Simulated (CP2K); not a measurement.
# PM6 run of C2HNa (SMILES C#[C][Na]), part 2 of 2

CP2K 2026.2. The steps go on from the part before.

## Step 3: The doublet cation, same level

File job.inp:

```
&GLOBAL
 PROJECT_NAME job
 RUN_TYPE ENERGY_FORCE
 PRINT_LEVEL MEDIUM
&END GLOBAL
&FORCE_EVAL
 METHOD Quickstep
 &DFT
  CHARGE 1
  MULTIPLICITY 2
  UKS T
  ! Quickstep
  &QS
   METHOD PM6
   EPS_DEFAULT 1.0E-10
   &SE
    &COULOMB
     CUTOFF [angstrom] 50
     RC_RANGE [angstrom] 0
    &END COULOMB
    &EXCHANGE
     CUTOFF [angstrom] 50
     RC_RANGE [angstrom] 0
    &END EXCHANGE
   &END SE
  &END QS
  ! isolated system
  &POISSON
   PERIODIC NONE
   POISSON_SOLVER ANALYTIC
  &END POISSON
  ! SCF settings
  &SCF
   SCF_GUESS ATOMIC
   EPS_SCF 1.0E-06
   MAX_SCF 100
   ADDED_MOS 2
   &DIAGONALIZATION
    ALGORITHM STANDARD
   &END DIAGONALIZATION
   &MIXING
    METHOD DIRECT_P_MIXING
    ALPHA 0.4
   &END MIXING
  &END SCF
  &PRINT
   &MOMENTS
    PERIODIC F
    REFERENCE COM
    MAX_MOMENT 1
   &END MOMENTS
   &MO ON
    ENERGIES T
    OCCUPATION_NUMBERS T
    NDIGITS 6
    &EACH
     QS_SCF 0
    &END EACH
    ADD_LAST NUMERIC
   &END MO
   &HIRSHFELD OFF
   &END HIRSHFELD
  &END PRINT
 &END DFT
 ! atoms, cell and kinds
 &SUBSYS
  ! vacuum box
  &CELL
   ABC 16.4 20.4 16.6
   PERIODIC NONE
  &END CELL
  &COORD
   C      8.091350    11.366900     8.133300
   C      8.203850    10.162200     8.305100
   Na     8.407350     7.980800     8.616300
   H      7.992650    12.419200     7.983700
  &END COORD
 &END SUBSYS
 ! extra output
 &PRINT
  &FORCES ON
  &END FORCES
 &END PRINT
&END FORCE_EVAL
```

Launch:

```
$ OMP_NUM_THREADS=1 cp2k.psmp -i job.inp -o job.out
```

Output:

```text
CP2K| version string:                                       CP2K version 2026.2
 CP2K| Input file name                                                   job.inp

 GLOBAL| Basis set file name                                           BASIS_SET
 GLOBAL| Potential file name                                           POTENTIAL
 GLOBAL| Coordinate file name                                      __STD_INPUT__
 GLOBAL| Method name                                                        CP2K
 GLOBAL| Project name                                                        job
 GLOBAL| Run type                                                   ENERGY_FORCE
 GLOBAL| FFT library                                                       FFTW3
 GLOBAL| Diagonalization library                                       ScaLAPACK
 GLOBAL| Global print level                                               MEDIUM
 GLOBAL| Total number of message passing processes                             1
 GLOBAL| Number of threads for this process                                    1
 GLOBAL| CPU model name                                                  UNKNOWN

 CELL| Volume [angstrom^3]:                                          5553.696000
 CELL| Vector a [angstrom]:      16.400     0.000     0.000   |a| =    16.400000
 CELL| Vector b [angstrom]:       0.000    20.400     0.000   |b| =    20.400000
 CELL| Vector c [angstrom]:       0.000     0.000    16.600   |c| =    16.600000
 CELL| Angle (b,c), alpha [degree]:                                    90.000000
 CELL| Angle (a,c), beta  [degree]:                                    90.000000
 CELL| Angle (a,b), gamma [degree]:                                    90.000000
 CELL| Numerically orthorhombic:                                             YES
 CELL| Periodicity                                                          NONE

 GENERATE|  Preliminary Number of Bonds generated:                             0
 GENERATE|  Achieved consistency in connectivity generation.

                                   2008 - 2015

 SEMIEMPIRICAL|                             Coulomb Integral cutoff/taper values
 SEMIEMPIRICAL| Cutoff [a.u.]                                             94.486
 SEMIEMPIRICAL| Taper  [a.u.]                                             94.486
 SEMIEMPIRICAL| Range  [a.u.]                                              0.000

 SEMIEMPIRICAL|                            Exchange Integral cutoff/taper values
 SEMIEMPIRICAL| Cutoff [a.u.]                                             94.486
 SEMIEMPIRICAL| Taper  [a.u.]                                             94.486
 SEMIEMPIRICAL| Range  [a.u.]                                              0.000

 ATOMIC KIND INFORMATION

  1. Atomic kind: C                                     Number of atoms:       2

     Orbital Basis Set                                             Carbon_STO-6G

       Number of orbital shell sets:                                           2
       Number of orbital shells:                                               2
       Number of primitive Cartesian functions:                               12
       Number of Cartesian basis functions:                                    4
       Number of spherical basis functions:                                    4
       Norm type:                                                              2

     AE Potential information for                                         Carbon
       Gaussian exponent of the core charge distribution:               3.373250
       Electronic configuration (s p d ...):                       2   2   0   0

  2. Atomic kind: Na                                    Number of atoms:       1

     Orbital Basis Set                                             Sodium_STO-6G

       Number of orbital shell sets:                                           2
       Number of orbital shells:                                               2
       Number of primitive Cartesian functions:                               12
       Number of Cartesian basis functions:                                    4
       Number of spherical basis functions:                                    4
       Norm type:                                                              2

     AE Potential information for                                         Sodium
       Gaussian exponent of the core charge distribution:               0.843313
       Electronic configuration (s p d ...):                       1   0   0   0

  3. Atomic kind: H                                     Number of atoms:       1

     Orbital Basis Set                                           Hydrogen_STO-6G

       Number of orbital shell sets:                                           1
       Number of orbital shells:                                               1
       Number of primitive Cartesian functions:                                6
       Number of Cartesian basis functions:                                    1
       Number of spherical basis functions:                                    1
       Norm type:                                                              2

     AE Potential information for                                       Hydrogen
       Gaussian exponent of the core charge distribution:              12.500000
       Electronic configuration (s p d ...):                       1   0   0   0

 MOLECULE KIND INFORMATION

 All atoms are their own molecule, skipping detailed information

 TOTAL NUMBERS AND MAXIMUM NUMBERS

  Total number of            - Atomic kinds:                                   3
                             - Atoms:                                          4
                             - Shell sets:                                     7
                             - Shells:                                         7
                             - Primitive Cartesian functions:                 42
                             - Cartesian basis functions:                     13
                             - Spherical basis functions:                     13

  Maximum angular momentum of the orbital basis functions:                     1

 MODULE QUICKSTEP: ATOMIC COORDINATES IN ANGSTROM

   Atom Kind Element         X             Y             Z       Z(eff)     Mass
      1    1 C     6      8.091350     11.366900      8.133300   4.0000  12.0107
      2    1 C     6      8.203850     10.162200      8.305100   4.0000  12.0107
      3    2 Na   11      8.407350      7.980800      8.616300   1.0000  22.9898
      4    3 H     1      7.992650     12.419200      7.983700   1.0000   1.0079

 SCF PARAMETERS         Density guess:                                    ATOMIC
                        --------------------------------------------------------
                        max_scf:                                             100
                        max_scf_history:                                       0
                        max_diis:                                              4
                        --------------------------------------------------------
                        eps_scf:                                        1.00E-06
                        eps_scf_history:                                0.00E+00
                        eps_diis:                                       1.00E-01
                        eps_eigval:                                     1.00E-05
                        --------------------------------------------------------
                        level_shift [a.u.]:                             0.000000
                        added MOs                                         2    2
                        --------------------------------------------------------
                        Mixing method:                           DIRECT_P_MIXING
                        --------------------------------------------------------
                        No outer SCF

 PW_GRID| Information for grid number                                          1
 PW_GRID| Cutoff [a.u.]                                                      1.0
 PW_GRID| spherical cutoff:                                                   NO
 PW_GRID|   Bounds   1             -7       7                Points:          15
 PW_GRID|   Bounds   2             -9       8                Points:          18
 PW_GRID|   Bounds   3             -7       7                Points:          15
 PW_GRID| Volume element (a.u.^3)   9.254         Volume (a.u.^3)     37478.1988
 PW_GRID| Grid span                                                    FULLSPACE

 POISSON| Solver                                                        ANALYTIC
 POISSON| Periodicity                                                       NONE

 Extrapolation method: initial_guess

 Spin 1

 Number of electrons:                                                          5
 Number of occupied orbitals:                                                  5
 Number of molecular orbitals:                                                 7

 Spin 2

 Number of electrons:                                                          4
 Number of occupied orbitals:                                                  4
 Number of molecular orbitals:                                                 6

 Number of orbital functions:                                                 13
 Number of independent orbital functions:                                     13

 SCF WAVEFUNCTION OPTIMIZATION

  Step     Update method      Time    Convergence         Total energy    Change
  ------------------------------------------------------------------------------
     1 P_Mix/Diag. 0.40E+00    0.0     0.49525868        -6.5909205322 -6.59E+00
     2 P_Mix/Diag. 0.40E+00    0.0     0.29690102        -7.5009549871 -9.10E-01
     3 P_Mix/Diag. 0.40E+00    0.0     0.17773314        -8.1615265822 -6.61E-01
     4 P_Mix/Diag. 0.40E+00    0.0     0.10636423        -8.6005413064 -4.39E-01
     5 P_Mix/Diag. 0.40E+00    0.0     0.06361949        -8.8799343208 -2.79E-01
     6 DIIS/Diag.  0.33E-02    0.0     0.05414195        -9.0536519866 -1.74E-01
     7 DIIS/Diag.  0.31E-02    0.0     0.01792724        -9.3251721881 -2.72E-01
     8 DIIS/Diag.  0.35E-02    0.0     0.01600142        -9.3249201034  2.52E-04
     9 DIIS/Diag.  0.55E-02    0.0     0.01943989        -9.3244287940  4.91E-04
    10 DIIS/Diag.  0.33E-02    0.0     0.01453007        -9.3249533733 -5.25E-04
    11 DIIS/Diag.  0.21E-02    0.0     0.01090482        -9.3252595051 -3.06E-04
    12 DIIS/Diag.  0.17E-02    0.0     0.01859244        -9.3253978917 -1.38E-04
    13 DIIS/Diag.  0.48E-03    0.0     0.00570426        -9.3255416865 -1.44E-04
    14 DIIS/Diag.  0.90E-04    0.0     0.00108591        -9.3255530783 -1.14E-05
    15 DIIS/Diag.  0.19E-04    0.0     0.00012495        -9.3255535590 -4.81E-07
    16 DIIS/Diag.  0.60E-05    0.0     0.00002812        -9.3255535657 -6.70E-09
    17 DIIS/Diag.  0.52E-05    0.0     0.00003373        -9.3255535675 -1.76E-09
    18 DIIS/Diag.  0.47E-05    0.0     0.00003713        -9.3255535700 -2.55E-09
    19 DIIS/Diag.  0.44E-05    0.0     0.00011558        -9.3255535725 -2.48E-09
    20 DIIS/Diag.  0.30E-05    0.0     0.00011403        -9.3255535785 -5.97E-09
    21 DIIS/Diag.  0.16E-05    0.0     0.00006445        -9.3255535820 -3.50E-09
    22 DIIS/Diag.  0.14E-05    0.0     0.00001331        -9.3255535829 -9.62E-10
    23 DIIS/Diag.  0.12E-05    0.0     0.00000375        -9.3255535831 -1.30E-10
    24 DIIS/Diag.  0.10E-05    0.0     0.00000998        -9.3255535831 -5.03E-11
    25 DIIS/Diag.  0.11E-05    0.0     0.00002256        -9.3255535832 -5.70E-11
    26 DIIS/Diag.  0.59E-06    0.0     0.00001660        -9.3255535833 -1.13E-10
    27 DIIS/Diag.  0.31E-06    0.0     0.00000291        -9.3255535833 -1.59E-11
    28 DIIS/Diag.  0.25E-06    0.0     0.00000095        -9.3255535833  2.57E-12

  *** SCF run converged in    28 steps ***

  Core-core repulsion energy [eV]:                            255.46236398705847
  Core Hamiltonian energy [eV]:                              -402.60536369853673
  Two-electron integral energy [eV]:                         -213.23643703659312
  Electronic energy [eV]:                                    -509.22358221683328

  Total energy [eV]:                                         -253.76121822977484

  Atomic reference energy [eV]:                               264.38857175852348
  Heat of formation [kcal/mol]:                               245.07261379326641

 MO| ALPHA EIGENVALUES AND OCCUPATION NUMBERS
 MO|
 MO|  Index      Eigenvalue [a.u.]        Eigenvalue [eV]             Occupation
 MO|      1              -1.134519             -30.871841               1.000000
 MO|      2              -0.838495             -22.816603               1.000000
 MO|      3              -0.647822             -17.628142               1.000000
 MO|      4              -0.589039             -16.028560               1.000000
 MO|      5              -0.589039             -16.028558               1.000000
 MO|      6              -0.143662              -3.909246               0.000000
 MO|      7              -0.109512              -2.979965               0.000000
 MO| Sum:                                                               5.000000
 MO| E(Fermi):           -0.589039 a.u.        -16.028558 eV
 MO| Band gap:            0.445377 a.u.         12.119313 eV

 MO| BETA EIGENVALUES AND OCCUPATION NUMBERS
 MO|
 MO|  Index      Eigenvalue [a.u.]        Eigenvalue [eV]             Occupation
 MO|      1              -1.123265             -30.565591               1.000000
 MO|      2              -0.811183             -22.073424               1.000000
 MO|      3              -0.577011             -15.701258               1.000000
 MO|      4              -0.577011             -15.701257               1.000000
 MO|      5              -0.270512              -7.361012               0.000000
 MO|      6              -0.138795              -3.776791               0.000000
 MO| Sum:                                                               4.000000
 MO| E(Fermi):           -0.577011 a.u.        -15.701257 eV
 MO| Band gap:            0.306498 a.u.          8.340245 eV

 POPULATION ANALYSIS

 # Atom  Element  Kind  Atomic population (alpha,beta)   Net charge  Spin moment
      1     C        1           1.915115     2.207585    -0.122699    -0.292470
      2     C        1           2.609426     1.428590    -0.038017     1.180836
      3     Na       2           0.080194     0.024357     0.895449     0.055837
      4     H        3           0.395266     0.339468     0.265267     0.055798
 # Total charge and spin         5.000000     4.000000     1.000000

 SE_DIPOLE| Dipole type                                             non-periodic
 SE_DIPOLE| Moment [a.u.]          -0.17730829       1.89838730      -0.27061466
 SE_DIPOLE| Moment [Debye]         -0.45067267       4.82521877      -0.68783380
 SE_DIPOLE| Derivative [a.u.]       0.00000000       0.00000000       0.00000000

 ENERGY| Total FORCE_EVAL ( QS ) energy [hartree]             -9.325553583289096

 FORCES| Atomic forces [hartree/bohr]
 FORCES|   Atom     x               y               z               |f|
 FORCES|      1  4.71462585E-03 -5.02374490E-02  7.14106898E-03   5.09610032E-02
 FORCES|      2 -6.15218759E-03  6.58799759E-02 -9.39478315E-03   6.68302521E-02
 FORCES|      3  8.18505157E-04 -8.83549938E-03  1.26636191E-03   8.96324007E-03
 FORCES|      4  6.19056584E-04 -6.80702754E-03  9.87352260E-04   6.90606396E-03
 FORCES| Sum     4.61870125E-17 -6.45317133E-16 -3.90312782E-18
 FORCES| Total atomic force                                       6.46979657E-16

 MEMORY| Estimated peak process memory [MiB]                                 138

 -------------------------------------------------------------------------------
 ----                             MULTIGRID INFO                            ----
 -------------------------------------------------------------------------------
 total grid count     :           930              cutoff [a.u.]            1.00

 -------------------------------------------------------------------------------
 -                                                                             -
 -                                T I M I N G                                  -
 -                                                                             -
 -------------------------------------------------------------------------------
 SUBROUTINE                       CALLS  ASD         SELF TIME        TOTAL TIME
                                MAXIMUM       AVERAGE  MAXIMUM  AVERAGE  MAXIMUM
 CP2K                                 1  1.0    0.005    0.005    0.096    0.096
 qs_forces                            1  2.0    0.000    0.000    0.084    0.084
 qs_energies                          1  3.0    0.000    0.000    0.082    0.082
 scf_env_do_scf                       1  4.0    0.000    0.000    0.081    0.081
 scf_env_do_scf_inner_loop           28  5.0    0.003    0.003    0.081    0.081
 qs_scf_new_mos                      28  6.0    0.000    0.000    0.059    0.059
 calculate_dm_sparse                 56  7.0    0.000    0.000    0.040    0.040
 cp_dbcsr_plus_fm_fm_t               56  8.0    0.001    0.001    0.040    0.040
 dbcsr_multiply_generic              56  9.0    0.002    0.002    0.030    0.030
 make_m2s                           112 10.0    0.001    0.001    0.016    0.016
 qs_ks_update_qs_env                 28  6.0    0.000    0.000    0.015    0.015
 rebuild_ks_matrix                   29  6.9    0.000    0.000    0.015    0.015
 build_se_fock_matrix                29  7.9    0.000    0.000    0.015    0.015
 build_fock_matrix_coulomb           29  8.9    0.002    0.002    0.012    0.012
 dbcsr_finalize                    1003 11.1    0.003    0.003    0.010    0.010
 -------------------------------------------------------------------------------

 -------------------------------------------------------------------------------
```

It took 0.48 s on 1 thread of Arm Neoverse N1, shared host; peak memory 0.13 GiB.

## Step 4: Results

What follows sums up all 2 parts.

At PM6:

```
                                                 quantity           value
                              singlet C2HNa: total energy     -9.61742 Eh
                             singlet C2HNa: dipole moment          8.83 D
                               singlet C2HNa: HOMO energy        -8.18 eV
                               singlet C2HNa: LUMO energy         0.32 eV
                             singlet C2HNa: HOMO–LUMO gap         8.51 eV
 singlet C2HNa: heat of formation at this unrelaxed shape   61.9 kcal/mol
                  singlet C2HNa: largest force on an atom      1.017 eV/Å
                             doublet cation: total energy     -9.32555 Eh
       doublet cation: HOMO energy (highest over α and β)       -15.70 eV
        doublet cation: LUMO energy (lowest over α and β)        -7.36 eV
doublet cation: heat of formation at this unrelaxed shape  245.1 kcal/mol
                 doublet cation: largest force on an atom      3.437 eV/Å
       vertical ionisation energy (to the doublet cation)        7.942 eV
```

What this shows: Removing an electron at fixed nuclei costs 7.94 eV (766 kJ/mol). The largest force (singlet C2HNa) is 1.02 eV/Å: the shape isn't a stationary point for this species at this level.
